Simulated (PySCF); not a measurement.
**C3H7N (cyclopropylamine) at CCSD(T)/6-31G(d) (spherical functions)**

Aim: the energy change on altering one bond length of C3H7N (cyclopropylamine) at CCSD(T)/6-31G* (spherical functions), from 2 runs. 

The calculation is run with PySCF 2.14.0.

1 further run of the same task is left out (set aside as unsound or not needed).

## Step 1: The structure to begin with

The species is C3H7N (11 atoms), meant as a singlet with charge 0. As SMILES, `NC1CC1`. Geometry: relaxed at PBE0-D4/def2-TZVP. This is one conformer, not always the lowest.

Bond lengths: N1–C2 1.432 Å, C2–C3 1.495 Å, C2–C4 1.495 Å, C3–C4 1.500 Å, N1–H5 1.012 Å, N1–H6 1.012 Å, C2–H7 1.090 Å, C3–H8 1.083 Å, C3–H9 1.083 Å, C4–H10 1.083 Å, C4–H11 1.083 Å. Some angles: N1–C2–C3 116.9°, N1–C2–C4 116.9°, C3–C2–C4 60.2°, C2–C3–C4 59.9°, C2–C4–C3 59.9°, N1–C2–H7 118.3°, C3–C2–H7 115.8°, C4–C2–H7 115.8°, C2–N1–H5 111.1°, C2–N1–H6 111.1°.

## Step 2: The energy at CCSD(T)/6-31G(d) (spherical functions)

File job.py:

```python
from pyscf import gto, cc

mol = gto.M(
    atom='''
N       -1.141310       0.922600      -0.439310
C        0.163770       0.489760      -0.037670
C        0.230400      -0.635790       0.944540
C        0.595180      -0.868230      -0.491310
H       -1.116440       1.351080      -1.356220
H       -1.514170       1.604590       0.209390
H        0.954840       1.235920       0.042510
H        1.020850      -0.627310       1.684370
H       -0.717670      -1.033510       1.283450
H        1.637360      -1.020160      -0.742340
H       -0.112810      -1.418930      -1.097410
''',
    spin=0,
    max_memory=1860,
    verbose=4,
    basis='6-31g*',
)

calc0 = mol.RHF()
calc0.conv_tol = 1e-10
calc0.kernel()
if not calc0.converged:
    calc0 = calc0.newton().run(calc0.mo_coeff, calc0.mo_occ)

mycc = cc.CCSD(calc0, frozen=4)
mycc.kernel()
e_t = mycc.ccsd_t()
e_tot = mycc.e_tot + e_t
print('E(%s) = %.9f' % ('CCSD(T)', e_tot))
```

Command:

```sh
$ OMP_NUM_THREADS=1 python job.py
```

Log:

```text
PySCF version 2.14.0

[INPUT] num. atoms = 11
[INPUT] num. electrons = 32
[INPUT] charge = 0
[INPUT] spin (= nelec alpha-beta = 2S) = 0
[INPUT] symmetry False subgroup None
[INPUT] Mole.unit = angstrom
[INPUT] Symbol           X                Y                Z      unit          X                Y                Z       unit  Magmom
[INPUT]  1 N     -1.141310000000   0.922600000000  -0.439310000000 AA   -2.156763323227   1.743461322524  -0.830175583783 Bohr   0.0
[INPUT]  2 C      0.163770000000   0.489760000000  -0.037670000000 AA    0.309480447420   0.925512266767  -0.071185983112 Bohr   0.0
[INPUT]  3 C      0.230400000000  -0.635790000000   0.944540000000 AA    0.435392899100  -1.201468972737   1.784921913697 Bohr   0.0
[INPUT]  4 C      0.595180000000  -0.868230000000  -0.491310000000 AA    1.124727194819  -1.640716913131  -0.928441342260 Bohr   0.0
[INPUT]  5 H     -1.116440000000   1.351080000000  -1.356220000000 AA   -2.109765834509   2.553171172377  -2.562884364658 Bohr   0.0
[INPUT]  6 H     -1.514170000000   1.604590000000   0.209390000000 AA   -2.861366606033   3.032235642216   0.395689753223 Bohr   0.0
[INPUT]  7 H      0.954840000000   1.235920000000   0.042510000000 AA    1.804386092780   2.335550311872   0.080332257555 Bohr   0.0
[INPUT]  8 H      1.020850000000  -0.627310000000   1.684370000000 AA    1.929126914262  -1.185444095201   3.182997992434 Bohr   0.0
[INPUT]  9 H     -0.717670000000  -1.033510000000   1.283450000000 AA   -1.356199747817  -1.953050846999   2.425368994573 Bohr   0.0
[INPUT] 10 H      1.637360000000  -1.020160000000  -0.742340000000 AA    3.094161967318  -1.927823003236  -1.402819291310 Bohr   0.0
[INPUT] 11 H     -0.112810000000  -1.418930000000  -1.097410000000 AA   -0.213180004112  -2.681389089929  -2.073804346359 Bohr   0.0

nuclear repulsion = 125.756685663622
number of shells = 38
number of NR pGTOs = 136
number of NR cGTOs = 70
basis = 6-31g*
ecp = {}

******** <class 'pyscf.scf.hf.RHF'> ********
method = RHF
initial guess = minao
damping factor = 0
level_shift factor = 0
DIIS = <class 'pyscf.scf.diis.CDIIS'>
diis_start_cycle = 1
diis_space = 8
diis_damp = 0
SCF conv_tol = 1e-10
SCF conv_tol_grad = None
SCF max_cycles = 50
direct_scf = True
direct_scf_tol = 1e-13
Set gradient conv threshold to 1e-05
Initial guess from minao.
init E= -172.995910319597
  HOMO = -0.257942763371245  LUMO = 0.15768541210499  gap/eV = 11.30982
cycle= 1 E= -172.038152848441  delta_E= 0.958  |g|= 0.355  |ddm|= 2.81
  HOMO = -0.37382961220799  LUMO = 0.225234209998943  gap/eV = 16.30136
cycle= 2 E= -172.077732317221  delta_E= -0.0396  |g|= 0.0999  |ddm|= 0.343
  HOMO = -0.376891565229029  LUMO = 0.236014499661809  gap/eV = 16.67802
cycle= 3 E= -172.080527608151  delta_E= -0.0028  |g|= 0.04  |ddm|= 0.125
  HOMO = -0.376259716425045  LUMO = 0.237084355038443  gap/eV = 16.68994
cycle= 4 E= -172.080954799572  delta_E= -0.000427  |g|= 0.00568  |ddm|= 0.0388
  HOMO = -0.376849350317156  LUMO = 0.236719672134139  gap/eV = 16.69606
cycle= 5 E= -172.080966287906  delta_E= -1.15e-05  |g|= 0.00141  |ddm|= 0.00988
  HOMO = -0.376862611655022  LUMO = 0.236802930936176  gap/eV = 16.69869
cycle= 6 E= -172.080967549896  delta_E= -1.26e-06  |g|= 0.000489  |ddm|= 0.00411
  HOMO = -0.376939890011033  LUMO = 0.23678759369432  gap/eV = 16.70038
cycle= 7 E= -172.080967704895  delta_E= -1.55e-07  |g|= 0.000188  |ddm|= 0.00137
  HOMO = -0.376928622444909  LUMO = 0.236800107693465  gap/eV = 16.70041
cycle= 8 E= -172.08096772967  delta_E= -2.48e-08  |g|= 3.35e-05  |ddm|= 0.000678
  HOMO = -0.376932603649176  LUMO = 0.23679869542285  gap/eV = 16.70048
cycle= 9 E= -172.080967730444  delta_E= -7.73e-10  |g|= 9.18e-06  |ddm|= 0.000116
  HOMO = -0.37693039513285  LUMO = 0.236799298576784  gap/eV = 16.70044
cycle= 10 E= -172.080967730499  delta_E= -5.49e-11  |g|= 3.31e-06  |ddm|= 3e-05
  HOMO = -0.376931192505426  LUMO = 0.236798982794542  gap/eV = 16.70045
Extra cycle  E= -172.080967730503  delta_E= -4.38e-12  |g|= 1.52e-06  |ddm|= 7.55e-06
converged SCF energy = -172.080967730503

******** <class 'pyscf.cc.ccsd.CCSD'> ********
CC2 = 0
CCSD nocc = 12, nmo = 66
frozen orbitals 4
max_cycle = 50
direct = 0
conv_tol = 1e-07
conv_tol_normt = 1e-05
diis_space = 6
diis_start_cycle = 0
diis_start_energy_diff = 1e+09
Init t2, MP2 energy = -172.628296378565  E_corr(MP2) -0.547328648061527
Init E_corr(CCSD) = -0.547328648062477
cycle = 1  E_corr(CCSD) = -0.571701137954542  dE = -0.0243724899  norm(t1,t2) = 0.0504469
cycle = 2  E_corr(CCSD) = -0.584486370375257  dE = -0.0127852324  norm(t1,t2) = 0.0156252
cycle = 3  E_corr(CCSD) = -0.588297812852761  dE = -0.00381144248  norm(t1,t2) = 0.00613403
cycle = 4  E_corr(CCSD) = -0.589093147218335  dE = -0.000795334366  norm(t1,t2) = 0.00151853
cycle = 5  E_corr(CCSD) = -0.589057232717417  dE = 3.59145009e-05  norm(t1,t2) = 0.000441161
cycle = 6  E_corr(CCSD) = -0.589036023028843  dE = 2.12096886e-05  norm(t1,t2) = 0.000103213
cycle = 7  E_corr(CCSD) = -0.589039456015721  dE = -3.43298688e-06  norm(t1,t2) = 4.32704e-05
cycle = 8  E_corr(CCSD) = -0.589040989339725  dE = -1.533324e-06  norm(t1,t2) = 1.40455e-05
cycle = 9  E_corr(CCSD) = -0.589040249294519  dE = 7.40045206e-07  norm(t1,t2) = 5.7933e-06
cycle = 10  E_corr(CCSD) = -0.589040225721355  dE = 2.35731648e-08  norm(t1,t2) = 2.23349e-06
CCSD converged
E(CCSD) = -172.6700079562244  E_corr = -0.5890402257213547
CCSD(T) correction = -0.0165553675520364
E(CCSD(T)) = -172.686563324
```

Wall time 14 s (1 thread of Arm Neoverse V1, shared host); peak memory 0.28 GiB.

## Step 3: The distorted shape, same level

File calc.py:

```python
from pyscf import gto, scf, cc

mol = gto.M(
    atom=[
    ('N', (-1.259998, 0.810650, -0.451340)),
    ('C', (0.045082, 0.377810, -0.049700)),
    ('C', (0.111712, -0.747740, 0.932510)),
    ('C', (0.476492, -0.980180, -0.503340)),
    ('H', (-1.235128, 1.239130, -1.368250)),
    ('H', (-1.632858, 1.492640, 0.197360)),
    ('H', (0.954840, 1.235920, 0.042510)),
    ('H', (0.902162, -0.739260, 1.672340)),
    ('H', (-0.836358, -1.145460, 1.271420)),
    ('H', (1.518672, -1.132110, -0.754370)),
    ('H', (-0.231498, -1.530880, -1.109440)),
],
    verbose=3,
    basis='6-31g*',
    spin=0,
    max_memory=1860,
)

hf = scf.RHF(mol)
hf.conv_tol = 1e-10
hf.kernel()
if not hf.converged:
    hf = hf.newton().run(hf.mo_coeff, hf.mo_occ)

mycc = cc.CCSD(hf, frozen=4)
mycc.kernel()
e_t = mycc.ccsd_t()
e_tot = mycc.e_tot + e_t
print('Final energy', e_tot)
```

Command:

```sh
$ OMP_NUM_THREADS=1 python calc.py
```

Log:

```text
converged SCF energy = -172.066509213626
E(CCSD) = -172.6588364056527  E_corr = -0.5923271920269102
CCSD(T) correction = -0.0170458321421885
Final energy -172.67588223779487
```

Run time: 14 s. Hardware: 1 thread of Arm Neoverse V1, shared host; peak memory 0.27 GiB.

## Step 4: Results

Level: CCSD(T)/6-31G* (spherical functions), 4 core orbitals frozen.

| quantity | value |
| --- | --- |
| first shape: total energy | -172.68656 Eh |
| first shape: dipole moment (Hartree–Fock density) | 1.41 D |
| first shape: HOMO energy (Hartree–Fock orbitals) | -10.26 eV |
| first shape: LUMO energy (Hartree–Fock orbitals) | 6.44 eV |
| first shape: HOMO–LUMO gap (Hartree–Fock orbitals) | 16.70 eV |
| first shape: correlation energy (4 core orbitals frozen) | -605.6 mEh |
| first shape: (T) correction | -16.56 mEh |
| first shape: T1 diagnostic | 0.008 |
| distorted shape: total energy | -172.67588 Eh |
| distorted shape: dipole moment (Hartree–Fock density) | 1.18 D |
| distorted shape: HOMO energy (Hartree–Fock orbitals) | -10.14 eV |
| distorted shape: LUMO energy (Hartree–Fock orbitals) | 6.20 eV |
| distorted shape: HOMO–LUMO gap (Hartree–Fock orbitals) | 16.34 eV |
| distorted shape: correlation energy (4 core orbitals frozen) | -609.4 mEh |
| distorted shape: (T) correction | -17.05 mEh |
| distorted shape: T1 diagnostic | 0.008 |
| energy change with the C2–H7 bond stretched from 1.090 to 1.254 Å | 0.291 eV |

What this shows: With the C2–H7 bond stretched from 1.090 to 1.254 Å the energy rises by 0.29 eV (6.7 kcal/mol). The first shape isn't relaxed at this level, so the change isn't measured from a minimum. The triples (first shape) make up 2.7 % of the correlation energy. Mulliken charges (distorted shape) of the mean-field density run from -0.86 on N1 to +0.35 on H5; they depend strongly on the basis. The triples (distorted shape) make up 2.8 % of the correlation energy.
